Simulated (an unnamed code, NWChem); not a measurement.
Worked example: the enthalpy of formation of C3H8S (2-propanethiol)

C3H8S has 12 atoms, charge 0, and is taken as a singlet. As SMILES, `CC(C)S`. The shape is that of a PBE0-D4/def2-TZVP optimisation. This is one conformer, not always the lowest.

Total energies at PBE/cc-pVDZ (NWChem 7.3.0); the atoms run unrestricted:

| species | state | energy (Eh) |
| --- | --- | --- |
| C3H8S | singlet | -516.981118 |
| C | triplet | -37.788538 |
| S | triplet | -397.930441 |
| H | doublet | -0.498628 |

Harmonic wavenumbers at PBE0-D4/def2-TZVP, in cm⁻¹: 196, 240, 265, 328, 336, 404, 635, 869, 915, 931, 960, 1111, 1149, 1193, 1300, 1331, 1394, 1411, 1473, 1476, 1488, 1494, 2695, 3039, 3043, 3058, 3106, 3113, 3140, 3142.

Measured heats of formation of the gaseous atoms at 298.15 K, in kJ/mol: C 716.9, S 277.0, H 218.0. Spin-orbit lowering of the atoms at 298 K (mean of the ground term's levels less their thermal mean, from spectra), in kJ/mol: C 0.02, S 1.88. Take 1 Eh = 2625.50 kJ/mol, 1 cm⁻¹ = 0.0119627 kJ/mol, RT = 2.479 kJ/mol.

What heat of formation follows?


1. Electronic atomisation energy: 3 × (-37.788538) + (-397.930441) + 8 × (-0.498628) − (-516.981118) = 1.696039 Eh = 4452.9 kJ/mol.
2. Zero-point energy: half the sum of the wavenumbers, 22617.5 cm⁻¹ = 270.6 kJ/mol.
3. Thermal vibrational enthalpy, Σ hcν̃/(exp(hcν̃/kT) − 1): 8.0 kJ/mol. Translation, rotation and pV of a non-linear molecule: 4 RT = 9.9 kJ/mol.
4. The 12 free atoms carry 5/2 RT each: 74.4 kJ/mol.
5. Spin-orbit coupling lowers the free atoms by 3 × 0.02 + 1.88 = 1.9 kJ/mol.
6. Atomisation enthalpy at 298 K: 4452.9 − 1.9 − 270.6 − 8.0 − 9.9 + 74.4 = 4236.9 kJ/mol.
7. Sum of the atoms' heats of formation: 4171.7 kJ/mol. Heat of formation: 4171.7 − 4236.9 = -65.2 kJ/mol.

The tabulated value is -76.2 kJ/mol (CRC Handbook of Chemistry and Physics), so this level is off by +11.0 kJ/mol, or 0.3 % of the atomisation enthalpy. Anharmonicity and any spin-orbit splitting of the molecule are left out.

Wall times: PBE0-D4/def2-TZVP vibrational analysis in the unnamed code (12 atoms), 93 s on 4 threads (processor not recorded). The times give a sense of scale. Some hosts were shared, so the times are rough. One program was a development build of the unnamed code.
